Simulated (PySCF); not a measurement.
## One elementary step

Start structure (C2H4OS, singlet), relaxed at PBE0-D4/def2-TZVP:

```json
{"atom": "H1", "x (Å)": "-1.2541", "y (Å)": "-0.1646", "z (Å)": "-1.2640"}
{"atom": "C2", "x (Å)": "-0.4446", "y (Å)": "-0.4221", "z (Å)": "-0.5827"}
{"atom": "C3", "x (Å)": "-0.0791", "y (Å)": "0.7952", "z (Å)": "0.2190"}
{"atom": "S4", "x (Å)": "1.2349", "y (Å)": "0.6053", "z (Å)": "1.4205"}
{"atom": "O5", "x (Å)": "-0.6068", "y (Å)": "1.8628", "z (Å)": "0.1016"}
{"atom": "H6", "x (Å)": "-0.7612", "y (Å)": "-1.2299", "z (Å)": "0.0804"}
{"atom": "H7", "x (Å)": "0.4197", "y (Å)": "-0.7730", "z (Å)": "-1.1505"}
{"atom": "H8", "x (Å)": "1.4891", "y (Å)": "-0.6920", "z (Å)": "1.1868"}
```

The step: C₂H₄OS ([CH3][C]([O])[SH]) → C₂H₄OS (C=C(O)S); bonds formed: H1–O5; bonds broken: H1–C2. Computed with PySCF 2.14 with density fitting (its default auxiliary sets; JK sets also for MP2 and CCSD(T)) (basis: def2-TZVPP and def2-QZVPP); correlated methods freeze the cores. Extrapolation: Hartree–Fock as exp(−7.88 √X), correlation as X^−2.97. Energies below are by CCSD(T) at an estimated basis limit (MP2 extrapolated from triple and quadruple zeta, plus CCSD(T) − MP2 in triple zeta).

What are the electronic barrier and the energy of the step, from the start structure to the end structure? (An estimate is asked for; the value comes from the calculation.)

By the calculation: Barrier 69.80 kcal/mol; step energy 18.83 kcal/mol (uphill); reverse barrier, their difference, 50.97 kcal/mol. Barrier and step energy count from the start structure, the reverse barrier from the end structure.

The saddle point: One imaginary mode of 2062i cm⁻¹.
```json
{"pair": "H1–O5", "start (Å)": "2.53", "saddle (Å)": "1.26", "end (Å)": "0.96"}
{"pair": "H1–C2", "start (Å)": "1.09", "saddle (Å)": "1.50", "end (Å)": "2.44"}
```

Zero-point energy (harmonic, PBE0-D4): ZPE is 35.23 kcal/mol at the start and 31.85 kcal/mol at the saddle, so the barrier goes from 69.80 to 66.42 kcal/mol.

First-order rate constant out of the start structure at 498 K by transition-state theory, with harmonic vibrational free energies alone and no tunnelling: ΔA‡ = 67.54 kcal/mol, so k = (kB T/h) exp(−ΔA‡/kB T) ≈ 10^-17 s⁻¹ (an order of magnitude at best: rotation, the number of equivalent paths and anharmonicity are left out).

The T1 diagnostic stays at or below 0.019.

Labels in which every atom is bracketed show which atoms are joined, not bond orders.

For scale, one of the runs: CCSD(T)/def2-TZVPP, 191 basis functions, launched by `OMP_NUM_THREADS=4 python run.py`. Time: 8.8 min of wall clock on 4 CPU threads of an Intel Xeon; the host was shared. Peak host memory: 2.2 GiB.
